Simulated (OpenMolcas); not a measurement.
# triplet HF: a chain of runs

We compute a series of 9 runs (ROHF/3-21G, CASSCF(8,5)/3-21G, CASPT2(8,5)/3-21G, CASPT2[IPEA 0](8,5)/3-21G, SC-NEVPT2(8,5)/3-21G, PC-NEVPT2(8,5)/3-21G, MC-PDFT[tPBE](8,5)/3-21G, MRCI(8,5)/3-21G, and more) of triplet HF. 

The calculation is run with OpenMolcas 26.06.

## Step 1: The structure to begin with

HF has 2 atoms, charge 0, and is taken as a triplet. SMILES of the parent species: `F`. The coordinates come from a PBE0-D4/def2-TZVP relaxation. That shape belongs to the parent species and isn't relaxed for this state.

Bond lengths: F1–H2 0.920 Å.

## Step 2: A single-point energy at ROHF/3-21G (run 1)

step1.input reads:

```
* FH Hartree-Fock
>>> EXPORT MOLCAS_PRINT=2

&GATEWAY
 BasLib=$CurrDir
 Coord
 2
 angstrom
 F       -0.390000       0.144600      -0.196400
 H        0.390000      -0.144600       0.196400
 Basis=3-21G
 Group=NoSym

&SEWARD

&SCF
 UHF
 Spin=3
 PrOrbitals=1 1

&RASSCF
 FileOrb=$Project.UnaOrb
 Spin=3
 Nactel=2 0 0
 Inactive=4
 Ras2=2
 OutOrbitals=Canonical
 OrbListing=Nothing
```

The basis set 3-21G is read from a file made from the Basis Set Exchange's data (not shown).

Run with:

```bash
export MOLCAS_MEM=1860
pymolcas step1.input > step1.log
```

The log of the run:

```text
--- Start Module: gateway ---
[...]
--- Stop Module: gateway /rc=_RC_ALL_IS_WELL_ ---
[...]
      Basis functions           11
[...]
--- Start Module: scf ---
[...]
       Convergence after  18 Iterations
[...]
::    Total SCF energy                                -99.1220030449
[...]
      Total spin, S                                     1.0004798490
[...]
--- Stop Module: scf /rc=_RC_ALL_IS_WELL_ ---
--- Start Module: rasscf ---
[...]
      Number of active orbitals                  2
[...]
      Spin quantum number                      1.0
[...]
      Active orbitals                            2
[...]
      Number of CSFs                             1
[...]
      Number of root(s) required                 1
[...]
      Convergence after  6 iterations
[...]
      printout of CI-coefficients larger than  0.05 for root  1
      energy=     -99.120259
      conf/sym  11     Coeff  Weight
             1  uu   1.00000 1.00000
      Natural orbitals and occupation numbers for root  1
      sym 1:   1.000000   1.000000
      ************************************************************************************************************************
      *                                                    Final results                                                     *
[...]
::    RASSCF root number  1 Total energy:    -99.12025853
[...]
      Total electronic charge=   10.000000
      Total            charge=   -0.000000
[...]
      Dipole Moment (debye):
      Origin of the operator (angstrom)=   -0.3507    0.1300   -0.1766
                   X= -1.4938E+00               Y=  5.5384E-01               Z= -7.5225E-01           Total=  1.7618E+00
      Quadrupole Moment (debye*angstrom):
[...]
--- Stop Module: rasscf /rc=_RC_ALL_IS_WELL_ ---
[...]
```

It took 2.4 s on 1 thread of Arm Neoverse V1, shared host; peak memory 0.37 GiB.

## Step 3: A single-point energy at CASSCF(8,5)/3-21G (run 2)

step2.input reads:

```
* FH CASSCF

&GATEWAY
 BasLib=$CurrDir
 Coord
 2
 angstrom
 F       -0.390000       0.144600      -0.196400
 H        0.390000      -0.144600       0.196400
 Basis=3-21G
 Group=NoSym

&SEWARD

&RASSCF
 FileOrb=$CurrDir/step1.RasOrb
 Spin=3
 Nactel=8 0 0
 Inactive=1
 Ras2=5
 OrbListing=Nothing
 OrbAppear=Compact
```

The basis set 3-21G is read from a file made from the Basis Set Exchange's data (not shown).

Run with:

```bash
export MOLCAS_MEM=1860
pymolcas step2.input > step2.log
```

The log of the run:

```text
--- Start Module: gateway ---
[...]
--- Stop Module: gateway /rc=_RC_ALL_IS_WELL_ ---
--- Start Module: seward ---
[...]
      Basis functions           11
--- Stop Module: seward /rc=_RC_ALL_IS_WELL_ ---
--- Start Module: rasscf ---
[...]
      Number of active orbitals                  5
[...]
      Spin quantum number                      1.0
[...]
      Active orbitals                            5
[...]
      Number of CSFs                            10
[...]
      Number of root(s) required                 1
[...]
 ###    WARNING: Problems in orbital optimization.                           ###
 ###############################################################################
  Warning: In symmetry  1, orbital p=   2 has diagonal density matrix element D(p,p) close to two. (2 - D(p,p))=  3.708145E-14
[...]
 ###    WARNING: Problems in orbital optimization.                           ###
 ###############################################################################
  Warning: In symmetry  1, orbital p=   2 has diagonal density matrix element D(p,p) close to two. (2 - D(p,p))=  4.019007E-14
[...]
 ###    WARNING: Problems in orbital optimization.                           ###
 ###############################################################################
  Warning: In symmetry  1, orbital p=   2 has diagonal density matrix element D(p,p) close to two. (2 - D(p,p))=  4.196643E-14
[...]
 ###    WARNING: Problems in orbital optimization.                           ###
 ###############################################################################
  Warning: In symmetry  1, orbital p=   2 has diagonal density matrix element D(p,p) close to two. (2 - D(p,p))=  4.352074E-14
[...]
      Convergence after  4 iterations
[...]
      printout of CI-coefficients larger than  0.05 for root  1
      energy=     -99.120259
      conf/sym  11111     Coeff  Weight
             1  222uu   1.00000 1.00000
      Natural orbitals and occupation numbers for root  1
      sym 1:   2.000000   2.000000   2.000000   1.000000   1.000000
      ************************************************************************************************************************
      *                                                    Final results                                                     *
[...]
::    RASSCF root number  1 Total energy:    -99.12025853
[...]
      Total electronic charge=   10.000000
      Total            charge=   -0.000000
[...]
      Dipole Moment (debye):
      Origin of the operator (angstrom)=   -0.3507    0.1300   -0.1766
                   X= -1.4938E+00               Y=  5.5384E-01               Z= -7.5225E-01           Total=  1.7618E+00
      Quadrupole Moment (debye*angstrom):
[...]
--- Stop Module: rasscf /rc=_RC_ALL_IS_WELL_ ---
[...]
```

Wall time 1.6 s (1 thread of Arm Neoverse V1, shared host); peak memory 0.37 GiB.

Run 3 isn't shown in full; the table further down has it.

## Step 4: The energy at CASPT2[IPEA 0](8,5)/3-21G (run 4)

step4.input reads:

```
* FH CASPT2

&GATEWAY
  BASLIB = $CurrDir
  COORD
  2
  angstrom
  F       -0.390000       0.144600      -0.196400
  H        0.390000      -0.144600       0.196400
  BASIS = 3-21G
  GROUP = NoSym

&SEWARD

&RASSCF
  FILEORB = $CurrDir/step2.RasOrb
  SPIN = 3
  NACTEL = 8 0 0
  INACTIVE = 1
  RAS2 = 5
  ORBLISTING = Nothing
  ORBAPPEAR = Compact

&CASPT2
  IPEA = 0
  IMAGINARY = 0.1
  FROZEN = 1
```

The basis set 3-21G is read from a file made from the Basis Set Exchange's data (not shown).

Run with:

```bash
export MOLCAS_MEM=1860
pymolcas step4.input > step4.log
```

The log of the run, shortened:

```text
--- Start Module: gateway ---
[...]
--- Stop Module: gateway /rc=_RC_ALL_IS_WELL_ ---
[...]
      Basis functions           11
[...]
--- Start Module: rasscf ---
[...]
      Number of active orbitals                  5
[...]
      Spin quantum number                      1.0
[...]
      Active orbitals                            5
[...]
      Number of CSFs                            10
[...]
      Number of root(s) required                 1
[...]
 ###    WARNING: Problems in orbital optimization.                           ###
 ###############################################################################
  Warning: In symmetry  1, orbital p=   2 has diagonal density matrix element D(p,p) close to two. (2 - D(p,p))=  4.440892E-16
[...]
 ###    WARNING: Problems in orbital optimization.                           ###
 ###############################################################################
  Warning: In symmetry  1, orbital p=   2 has diagonal density matrix element D(p,p) close to two. (2 - D(p,p))=  8.881784E-16
[...]
      Convergence after  4 iterations
[...]
      printout of CI-coefficients larger than  0.05 for root  1
      energy=     -99.120259
      conf/sym  11111     Coeff  Weight
             1  222uu   1.00000 1.00000
      Natural orbitals and occupation numbers for root  1
      sym 1:   2.000000   2.000000   2.000000   1.000000   1.000000
      ************************************************************************************************************************
      *                                                    Final results                                                     *
[...]
::    RASSCF root number  1 Total energy:    -99.12025853
[...]
      Total electronic charge=   10.000000
      Total            charge=   -0.000000
[...]
      Dipole Moment (debye):
      Origin of the operator (angstrom)=   -0.3507    0.1300   -0.1766
                   X= -1.4938E+00               Y=  5.5384E-01               Z= -7.5225E-01           Total=  1.7618E+00
      Quadrupole Moment (debye*angstrom):
[...]
--- Stop Module: rasscf /rc=_RC_ALL_IS_WELL_ ---
--- Start Module: caspt2 ---
[...]
      E2 (Variational):          -0.0879694653
      Total energy:             -99.2082279964
[...]
      Reference weight:           0.98480
[...]
::    CASPT2 Root  1     Total energy:    -99.20822800
[...]
--- Stop Module: caspt2 /rc=_RC_ALL_IS_WELL_ ---
[...]
```

It took 1.8 s on 1 thread of Arm Neoverse V1, shared host; peak memory 0.37 GiB.

Runs 5 to 8 aren't shown in full; the table further down has their settings and results.

## Step 5: The energy at MRACPF(8,5)/3-21G (run 9)

step9.inp reads:

```
&GATEWAY
  BasLib
  $CurrDir
  Coord
  2
  angstrom
  F       -0.390000       0.144600      -0.196400
  H        0.390000      -0.144600       0.196400
  Basis
  3-21G
  Group
  NoSym

&SEWARD

&RASSCF
  FileOrb
  $CurrDir/step2.RasOrb
  Spin
  3
  Nactel
  8 0 0
  Inactive
  1
  Ras2
  5
  OrbListing
  Nothing
  OrbAppear
  Compact

&MOTRA
  LumOrb
  Frozen
  1

&GUGA
  Electrons
  8
  Spin
  3
  Inactive
  0
  Active
  5
  CIAll
  1

&MRCI
  ACPF
```

The basis set 3-21G is read from a file made from the Basis Set Exchange's data (not shown).

Run with:

```bash
export MOLCAS_MEM=1860
pymolcas step9.inp > step9.log
```

The log of the run, shortened:

```text
--- Start Module: gateway ---
[...]
--- Stop Module: gateway /rc=_RC_ALL_IS_WELL_ ---
[...]
      Basis functions           11
[...]
      Number of active orbitals                  5
[...]
      Spin quantum number                      1.0
[...]
      Active orbitals                            5
[...]
      Number of CSFs                            10
[...]
      Number of root(s) required                 1
[...]
 ###    WARNING: Problems in orbital optimization.                           ###
 ###############################################################################
  Warning: In symmetry  1, orbital p=   2 has diagonal density matrix element D(p,p) close to two. (2 - D(p,p))=  4.440892E-16
[...]
 ###    WARNING: Problems in orbital optimization.                           ###
 ###############################################################################
  Warning: In symmetry  1, orbital p=   2 has diagonal density matrix element D(p,p) close to two. (2 - D(p,p))=  8.881784E-16
[...]
      Convergence after  4 iterations
[...]
      printout of CI-coefficients larger than  0.05 for root  1
      energy=     -99.120259
      conf/sym  11111     Coeff  Weight
             1  222uu   1.00000 1.00000
      Natural orbitals and occupation numbers for root  1
      sym 1:   2.000000   2.000000   2.000000   1.000000   1.000000
      ************************************************************************************************************************
      *                                                    Final results                                                     *
[...]
::    RASSCF root number  1 Total energy:    -99.12025853
[...]
      Dipole Moment (debye):
      Origin of the operator (angstrom)=   -0.3507    0.1300   -0.1766
                   X= -1.4938E+00               Y=  5.5384E-01               Z= -7.5225E-01           Total=  1.7618E+00
      Quadrupole Moment (debye*angstrom):
[...]
--- Start Module: guga ---
[...]
--- Stop Module: guga /rc=_RC_ALL_IS_WELL_ ---
--- Start Module: mrci ---
[...]
       USE THE DEFAULT ACPF G-VALUE GFAC=  0.25000000000000000
[...]
    MR ACPF CALCULATION.
[...]
            REFERENCE CI ENERGY:   -99.12025853
[...]
        ACPF CORRELATION ENERGY:    -0.09081953
                    ACPF ENERGY:   -99.21107807
[...]
      Total electronic charge=   10.000000
      Total            charge=    0.000000
[...]
  ACPF State   1     Total energy:    -99.21107807
[...]
--- Stop Module: mrci /rc=_RC_ALL_IS_WELL_ ---
[...]
```

Run time: 1.8 s. Hardware: 1 thread of Arm Neoverse V1, shared host; peak memory 0.37 GiB.

## Step 6: Overview of the runs

| run | level | active rule | inactive | energy (Eh) | dipole moment (D) of the reference | wall time |
| --- | --- | --- | --- | --- | --- | --- |
| 1 | ROHF/3-21G | – | – | -99.120259 | 1.76 | 2.4 s |
| 2 | CASSCF(8,5)/3-21G | full valence | 1 | -99.120259 | 1.76 | 1.6 s |
| 3 | CASPT2(8,5)/3-21G | full valence | 1 | -99.207168 | 1.76 | 1.7 s |
| 4 | CASPT2[IPEA 0](8,5)/3-21G | full valence | 1 | -99.208228 | 1.76 | 1.8 s |
| 5 | SC-NEVPT2(8,5)/3-21G | full valence | 1 | -99.196346 | 1.76 | 1.8 s |
| 6 | PC-NEVPT2(8,5)/3-21G | full valence | 1 | -99.196962 | 1.76 | 1.7 s |
| 7 | MC-PDFT[tPBE](8,5)/3-21G | full valence | 1 | -99.372589 | 1.76 | 1.9 s |
| 8 | MRCI(8,5)/3-21G | full valence | 1 | -99.209956 | 1.76 | 1.8 s |
| 9 | MRACPF(8,5)/3-21G | full valence | 1 | -99.211078 | 1.76 | 1.8 s |

## Step 7: Summary of results

| quantity | value |
| --- | --- |
| run 9, MRACPF(8,5)/3-21G: total energy | -99.21108 Eh |
| run 9, MRACPF(8,5)/3-21G: dipole moment (CASSCF density) | 1.76 D |

What this shows: Below the ROHF energy at the same shape and in the same basis (3-21G): CASSCF(8,5) +0.0 mEh; CASPT2(8,5) -86.9 mEh; CASPT2[IPEA 0](8,5) -88.0 mEh; SC-NEVPT2(8,5) -76.1 mEh; PC-NEVPT2(8,5) -76.7 mEh; MRCI(8,5) -89.7 mEh. Active-space methods hold only the correlation inside their space unless a perturbation or CI step follows. All runs together took 16 s, the longest 2.4 s.
